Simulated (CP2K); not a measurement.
# PBE0-DH/SVP-MOLOPT-PBE-ae (ngrids 4) run of SiH4O (silanol)

What is the energy change on altering one bond length of SiH4O (silanol) at PBE0-DH/SVP-MOLOPT-PBE-ae (ngrids 4)? 

The results are computed with CP2K 2026.2.

1 further run of the same task is left out (set aside as unsound or not needed). Runs told in other sessions of the task aren't counted.

**1. The structure to begin with**

The species is SiH4O (6 atoms), meant as a singlet with charge 0. As SMILES, `O[SiH3]`. Geometry: relaxed at PBE0-D4/def2-TZVP.

Bond lengths: O1–Si2 1.648 Å, O1–H3 0.957 Å, Si2–H4 1.489 Å, Si2–H5 1.481 Å, Si2–H6 1.489 Å. Angles: O1–Si2–H4 111.7°, O1–Si2–H5 105.9°, O1–Si2–H6 111.7°, Si2–O1–H3 117.9°, H4–Si2–H5 109.9°, H4–Si2–H6 107.9°, H5–Si2–H6 109.9°.

**2. The energy at PBE0-DH/SVP-MOLOPT-PBE-ae (ngrids 4)**

Contents of molecule.inp:

```
&GLOBAL
 PROJECT molecule
 RUN_TYPE ENERGY
 PRINT_LEVEL MEDIUM
&END GLOBAL

&FORCE_EVAL
 METHOD QUICKSTEP
 &DFT
  BASIS_SET_FILE_NAME BASIS_MOLOPT_UZH
  POTENTIAL_FILE_NAME POTENTIAL
  &QS
   METHOD GAPW
   EPS_DEFAULT 1.0E-10
  &END QS
  &MGRID
   CUTOFF 280
   REL_CUTOFF 60
   NGRIDS 4
  &END MGRID
  &POISSON
   PERIODIC NONE
   POISSON_SOLVER MT
   &MT
    ALPHA 7
    REL_CUTOFF 1.5
   &END MT
  &END POISSON
  &SCF
   SCF_GUESS ATOMIC
   EPS_SCF 1.0E-07
   MAX_SCF 100
   ADDED_MOS 5
   &DIAGONALIZATION
    ALGORITHM STANDARD
   &END DIAGONALIZATION
   &MIXING
    METHOD DIRECT_P_MIXING
    ALPHA 0.4
   &END MIXING
  &END SCF
  &XC
   &XC_FUNCTIONAL
    &GGA_X_PBE
     SCALE 0.5
    &END GGA_X_PBE
    &GGA_C_PBE
     SCALE 0.875
    &END GGA_C_PBE
   &END XC_FUNCTIONAL
   &HF
    FRACTION 0.5
    &SCREENING
     EPS_SCHWARZ 1.0E-09
    &END SCREENING
    &MEMORY
     MAX_MEMORY 1050
    &END MEMORY
   &END HF
   &WF_CORRELATION
    &MP2
     METHOD DIRECT_CANONICAL
    &END MP2
    SCALE_S 0.125
    SCALE_T 0.125
    MEMORY 900
   &END WF_CORRELATION
  &END XC
  &PRINT
   &MOMENTS
    PERIODIC F
    REFERENCE COM
    MAX_MOMENT 1
   &END MOMENTS
   &MO ON
    ENERGIES T
    OCCUPATION_NUMBERS T
    NDIGITS 6
    &EACH
     QS_SCF 0
    &END EACH
    ADD_LAST NUMERIC
   &END MO
   &HIRSHFELD OFF
   &END HIRSHFELD
  &END PRINT
 &END DFT
 &SUBSYS
  &CELL
   ABC 11 11.6 10.9
   PERIODIC NONE
  &END CELL
  &COORD
   O      6.170600     4.983100     5.993050
   Si     5.498200     6.359900     5.387050
   H      5.603000     4.384200     6.478750
   H      4.405600     6.059100     4.421250
   H      6.594400     7.078300     4.698450
   H      4.931600     7.215800     6.465750
  &END COORD
  &KIND O
   BASIS_SET SVP-MOLOPT-PBE-ae
   POTENTIAL ALL
  &END KIND
  &KIND Si
   BASIS_SET SVP-MOLOPT-PBE-ae
   POTENTIAL ALL
  &END KIND
  &KIND H
   BASIS_SET SVP-MOLOPT-PBE-ae
   POTENTIAL ALL
  &END KIND
 &END SUBSYS
&END FORCE_EVAL
```

On the command line:

```bash
$ OMP_NUM_THREADS=1 cp2k.psmp -i molecule.inp -o molecule.out
```

Log:

```text
CP2K| version string:                                       CP2K version 2026.2
[...]
 GLOBAL| Method name                                                        CP2K
[...]
 GLOBAL| Run type                                                         ENERGY
[...]
 DFT| Spin restricted Kohn-Sham (RKS) calculation                            RKS
 DFT| Multiplicity                                                             1
[...]
 DFT| Charge                                                                   0
[...]
 FUNCTIONAL| GGA_X_PBE:
[...]
 FUNCTIONAL| GGA_C_PBE:
[...]
 QS| Method:                                                                GAPW
[...]
 QS| Density cutoff [a.u.]:                                                140.0
[...]
 QS| Relative density cutoff [a.u.]:                                        30.0
[...]
                             - Atoms:                                          6
[...]
                             - Spherical basis functions:                     52
[...]
 Number of electrons:                                                         26
[...]
     1 P_Mix/Diag. 0.40E+00    5.2     0.54933037      -366.7129616272 -3.67E+02
[...]
    15 DIIS/Diag.  0.18E-07    0.9     0.00000002      -366.6721166264 -1.14E-13
  *** SCF run converged in    15 steps ***
[...]
  Overlap energy of the core charge distribution:               0.00000017650350
  Self energy of the core charge distribution:               -204.21242330807365
  Core Hamiltonian energy:                                   -166.18097674620620
  Hartree energy:                                              47.90876514429473
  Exchange-correlation energy:                                 -4.60573149226606
  Hartree-Fock Exchange energy:                               -15.00028054428125
[...]
                     Mulliken Population Analysis
 #  Atom  Element  Kind  Atomic population                           Net charge
       1     O        1          8.811768                             -0.811768
       2     Si       2         12.982168                              1.017832
       3     H        3          0.639070                              0.360930
       4     H        3          1.196919                             -0.196919
       5     H        3          1.173127                             -0.173127
       6     H        3          1.196948                             -0.196948
 # Total charge                             26.000000                 -0.000000
[...]
  Dipole moment [Debye]
    X= -0.1292159E+01 Y= -0.4115777E+00 Z=  0.5666872E+00  Total=      1.4697635
[...]
 ENERGY| Total FORCE_EVAL ( QS ) energy [hartree]           -366.720042492552011
[...]
```

Wall time 24 s (1 thread of Arm Neoverse V2, shared host); peak memory 0.87 GiB.

**3. The distorted shape at the same level**

Contents of run.inp:

```
&GLOBAL
   PROJECT_NAME run
   RUN_TYPE ENERGY
   PRINT_LEVEL MEDIUM
&END GLOBAL

&FORCE_EVAL
   METHOD QS
   &DFT
      BASIS_SET_FILE_NAME BASIS_MOLOPT_UZH
      POTENTIAL_FILE_NAME POTENTIAL
      ! Quickstep
      &QS
         METHOD GAPW
         EPS_DEFAULT 1.0E-10
      &END QS
      ! plane-wave cutoff in Ry
      &MGRID
         CUTOFF 280
         REL_CUTOFF 60
         NGRIDS 4
      &END MGRID
      &POISSON
         PERIODIC NONE
         POISSON_SOLVER MT
         &MT
            ALPHA 7
            REL_CUTOFF 1.5
         &END MT
      &END POISSON
      &SCF
         SCF_GUESS ATOMIC
         EPS_SCF 1.0E-07
         MAX_SCF 100
         ADDED_MOS 5
         &DIAGONALIZATION
            ALGORITHM STANDARD
         &END DIAGONALIZATION
         &MIXING
            METHOD DIRECT_P_MIXING
            ALPHA 0.4
         &END MIXING
      &END SCF
      &XC
         &XC_FUNCTIONAL
            &GGA_X_PBE
               SCALE 0.5
            &END GGA_X_PBE
            &GGA_C_PBE
               SCALE 0.875
            &END GGA_C_PBE
         &END XC_FUNCTIONAL
         ! exact exchange
         &HF
            FRACTION 0.5
            &SCREENING
               EPS_SCHWARZ 1.0E-09
            &END SCREENING
            &MEMORY
               MAX_MEMORY 1050
            &END MEMORY
         &END HF
         &WF_CORRELATION
            &MP2
               METHOD DIRECT_CANONICAL
            &END MP2
            SCALE_S 0.125
            SCALE_T 0.125
            MEMORY 900
         &END WF_CORRELATION
      &END XC
      ! extra output
      &PRINT
         &MOMENTS
            PERIODIC F
            REFERENCE COM
            MAX_MOMENT 1
         &END MOMENTS
         &MO ON
            ENERGIES T
            OCCUPATION_NUMBERS T
            NDIGITS 6
            &EACH
               QS_SCF 0
            &END EACH
            ADD_LAST NUMERIC
         &END MO
         &HIRSHFELD OFF
         &END HIRSHFELD
      &END PRINT
   &END DFT
   &SUBSYS
      ! vacuum box
      &CELL
         ABC 11 11.6 10.8
         PERIODIC NONE
      &END CELL
      &COORD
         O      6.170600     4.953147     5.949550
         Si     5.498200     6.329947     5.343550
         H      5.659775     4.414153     6.386667
         H      4.405600     6.029147     4.377750
         H      6.594400     7.048347     4.654950
         H      4.931600     7.185847     6.422250
      &END COORD
      &KIND O
         BASIS_SET SVP-MOLOPT-PBE-ae
         POTENTIAL ALL
      &END KIND
      &KIND Si
         BASIS_SET SVP-MOLOPT-PBE-ae
         POTENTIAL ALL
      &END KIND
      &KIND H
         BASIS_SET SVP-MOLOPT-PBE-ae
         POTENTIAL ALL
      &END KIND
   &END SUBSYS
&END FORCE_EVAL
```

On the command line:

```bash
$ OMP_NUM_THREADS=1 cp2k.psmp -i run.inp -o run.out
```

Log:

```text
CP2K| version string:                                       CP2K version 2026.2
[...]
 GLOBAL| Method name                                                        CP2K
[...]
 GLOBAL| Run type                                                         ENERGY
[...]
 DFT| Spin restricted Kohn-Sham (RKS) calculation                            RKS
 DFT| Multiplicity                                                             1
[...]
 DFT| Charge                                                                   0
[...]
 FUNCTIONAL| GGA_X_PBE:
[...]
 FUNCTIONAL| GGA_C_PBE:
[...]
 QS| Method:                                                                GAPW
[...]
 QS| Density cutoff [a.u.]:                                                140.0
[...]
 QS| Relative density cutoff [a.u.]:                                        30.0
[...]
                             - Atoms:                                          6
[...]
                             - Spherical basis functions:                     52
[...]
 Number of electrons:                                                         26
[...]
     1 P_Mix/Diag. 0.40E+00    5.3     0.54888821      -366.7654909034 -3.67E+02
[...]
    15 DIIS/Diag.  0.24E-07    0.9     0.00000002      -366.6610757027 -2.84E-13
  *** SCF run converged in    15 steps ***
[...]
  Overlap energy of the core charge distribution:               0.00000165307632
  Self energy of the core charge distribution:               -204.21242330807365
  Core Hamiltonian energy:                                   -166.00941352429786
  Hartree energy:                                              47.79196233872723
  Exchange-correlation energy:                                 -4.62688444278772
  Hartree-Fock Exchange energy:                               -15.02749660189816
[...]
                     Mulliken Population Analysis
 #  Atom  Element  Kind  Atomic population                           Net charge
       1     O        1          8.763873                             -0.763873
       2     Si       2         12.986231                              1.013769
       3     H        3          0.686672                              0.313328
       4     H        3          1.195099                             -0.195099
       5     H        3          1.172999                             -0.172999
       6     H        3          1.195127                             -0.195127
 # Total charge                             26.000000                 -0.000000
[...]
  Dipole moment [Debye]
    X= -0.1229250E+01 Y= -0.2846798E+00 Z=  0.4787020E+00  Total=      1.3495386
[...]
 ENERGY| Total FORCE_EVAL ( QS ) energy [hartree]           -366.708166436059685
[...]
```

It took 25 s on 1 thread of Arm Neoverse V2, shared host; peak memory 0.87 GiB.

**4. Summary of results**

At PBE0-DH/SVP-MOLOPT-PBE-ae (ngrids 4):

| quantity | value |
| --- | --- |
| first shape: total energy | -366.72004 Eh |
| first shape: dipole moment (SCF part) | 1.47 D |
| first shape: HOMO energy (SCF part's orbitals) | -10.37 eV |
| first shape: LUMO energy (SCF part's orbitals) | 2.44 eV |
| first shape: HOMO–LUMO gap (SCF part's orbitals) | 12.81 eV |
| distorted shape: total energy | -366.70817 Eh |
| distorted shape: dipole moment (SCF part) | 1.35 D |
| distorted shape: HOMO energy (SCF part's orbitals) | -10.44 eV |
| distorted shape: LUMO energy (SCF part's orbitals) | 2.59 eV |
| distorted shape: HOMO–LUMO gap (SCF part's orbitals) | 13.03 eV |
| energy change with the O1–H3 bond shortened from 0.957 to 0.862 Å | 0.323 eV |

**Reading.** With the O1–H3 bond shortened from 0.957 to 0.862 Å the energy rises by 0.32 eV (31.2 kJ/mol). The first shape isn't relaxed at this level, so the change isn't measured from a minimum.
